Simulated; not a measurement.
## Al2CdS4 (I-4, No. 82)

Computed with PBEsol (PAW).

Settings: plane-wave cutoff 520 eV, 10×10×10 k mesh, Fermi–Dirac smearing 0.01 eV, scalar-relativistic PAW data made under PBE.

Cell: relaxed at this level.

```yaml
volume_per_atom: 22.11 Å³/atom
bulk modulus B0: 40.7 GPa
band_gap: 2.82 eV
smallest_direct_gap_on_the_k_points_sampled: 2.87 eV
lattice_constant_a: 5.521 Å
c axis length: 10.153 Å
pressure derivative B′ of the bulk modulus: 3.9
```

Note: the bulk modulus comes from volumes at which shape and atoms were relaxed.

Spin–orbit coupling is not included.

The result took roughly 20 core-minutes.
